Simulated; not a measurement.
## Cost against result

Saddle point of CH6N2O2, singlet (CH₄N₂O ([NH][C]([NH2])[OH]) + H₂O → CH₄N₂O ([NH][C]([NH2])[OH]) + H₂O; bonds formed: H1–O7, N5–H6; bonds broken: H1–N2, H6–O7), PBE0-D4/def2-TZVP structure:

```tsv
atom	x (Å)	y (Å)	z (Å)
H1	-0.2960	-1.3408	0.3390
N2	-0.5108	-0.8152	-0.7184
C3	-0.1586	0.4376	-0.6186
O4	-0.3856	1.2449	-1.6648
N5	0.4101	0.8529	0.4956
H6	0.3909	-0.0618	1.2591
O7	0.0821	-1.3028	1.5900
H8	-0.9017	-1.1236	-1.5914
H9	0.0066	2.1083	-1.5027
H10	0.5003	1.8390	0.6665
H11	0.8625	-1.8384	1.7457
```

Barriers are electronic and count from the start structure reached by relaxing down the imaginary mode.

Program: an electronic-structure code. Basis: as named in each row. Cores are frozen in the correlated methods. B3LYP uses VWN-RPA correlation. Extrapolation: Hartree–Fock as exp(−7.88 √X), correlation as X^−2.97.

Times are rough, for one single point on 4 threads of a shared host (Oxide Virtual Turin-like).

The estimate by CCSD(T) at an estimated basis limit (MP2 extrapolated from triple and quadruple zeta, plus CCSD(T) − MP2 in triple zeta) is 0.890 eV.

| method | basis | time (s) | barrier (eV) | method less estimate |
| --- | --- | --- | --- | --- |
| HF | STO-3G | under 1 | 0.965 | 0.075 |
| PBE-D4 | STO-3G | under 1 | -0.723 | -1.613 |
| SPW92 | def2-SVP | under 1 | 0.136 | -0.754 |
| PBE0-D4 | def2-SVP | 1 | 0.627 | -0.263 |
| B3LYP-D4 | 6-31G | 1 | 0.440 | -0.450 |
| PBE-D4 | def2-SVP | 1 | 0.464 | -0.426 |
| SPW92 | def2-TZVPP | 2 | 0.249 | -0.641 |
| BLYP-D4 | def2-TZVPP | 2 | 0.704 | -0.186 |
| PBE-D4 | def2-TZVPP | 2 | 0.575 | -0.315 |
| BHLYP-D4 | def2-TZVPP | 2 | 0.969 | 0.079 |
| PBE0-D4 | def2-TZVPP | 2 | 0.714 | -0.176 |
| r2SCAN-D4 | def2-TZVPP | 3 | 0.653 | -0.237 |
| B3LYP-D4 | def2-TZVPP | 3 | 0.798 | -0.092 |
| wB97M-V | def2-SVP | 3 | 0.755 | -0.135 |
| CAM-B3LYP-D4 | def2-TZVPP | 3 | 0.794 | -0.096 |
| r2SCAN0-D4 | def2-TZVPP | 4 | 0.758 | -0.132 |
| B97M-V | def2-TZVPP | 5 | 0.904 | 0.014 |
| B2PLYP | def2-TZVPP | 6 | 0.840 | -0.050 |
| wB97X-V | def2-TZVPP | 6 | 0.842 | -0.048 |
| PBE-QIDH | def2-TZVPP | 6 | 0.810 | -0.080 |
| wB97M-V | def2-TZVPP | 6 | 0.864 | -0.026 |
| RPA on PBE | def2-TZVPP | 6 | 0.892 | 0.002 |
| CCSD(T) | def2-SVP | 8 | 0.928 | 0.038 |
| MP2 | def2-QZVPP | 25 | 0.815 | -0.075 |
| CCSD(T) | def2-TZVPP | 120 | 0.903 | 0.013 |

All methods are single points on the PBE0-D4 structures; a negative value means that the method puts the saddle structure below the start.

The T1 diagnostic stays at or below 0.014.

Labels in which every atom is bracketed show which atoms are joined, not bond orders.
